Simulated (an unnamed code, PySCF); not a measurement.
Pair of molecules: HCl (SMILES Cl) (first 2 atoms) with H2S (SMILES S); geometry from B3LYP-D3(BJ)/def2-TZVP, rigid monomers moved along the line of their centres of mass till H2···S3 is 3.34 Å.
(charge 0, multiplicity 1):
```xyz
5

Cl     0.5536     0.1862    -0.6266
H      0.4726     0.3489     0.6605
S      0.2065     0.4776     3.9901
H     -0.9247    -0.2467     3.9672
H      0.9765    -0.6138     4.1334
```

Monomers are frozen at their geometry in the pair; levels with a basis set take the counterpoise correction.

Frozen-core correlation. CBS: X⁻³ extrapolation of the correlation energy, Hartree–Fock from the larger set.

Codes used: the unnamed code with Gaussian orbitals; PySCF for the dispersion terms. Values without a source in brackets are computed.

PBE/def2-TZVPPD gives -7.7 kJ/mol for the interaction energy.

How do the other levels lie against it? Give each less PBE: PBE-D3(BJ)/def2-TZVPPD, r2SCAN/def2-TZVPPD, PBE0/def2-TZVPPD, wB97M-V/def2-TZVPPD, MP2/CBS(aug-cc-pV(T+d)Z, aug-cc-pV(Q+d)Z), MP2/CBS(aug-cc-pV(T+d)Z, aug-cc-pV(Q+d)Z) + ΔCCSD(T)/aug-cc-pV(T+d)Z.

PBE-D3(BJ)/def2-TZVPPD -1.5; r2SCAN/def2-TZVPPD 0.4; PBE0/def2-TZVPPD 0.5; wB97M-V/def2-TZVPPD 0.2; MP2/CBS(aug-cc-pV(T+d)Z, aug-cc-pV(Q+d)Z) -0.4; MP2/CBS(aug-cc-pV(T+d)Z, aug-cc-pV(Q+d)Z) + ΔCCSD(T)/aug-cc-pV(T+d)Z 0.1 kJ/mol. 4 of 6 lie above PBE; the widest gap is to PBE-D3(BJ)/def2-TZVPPD.
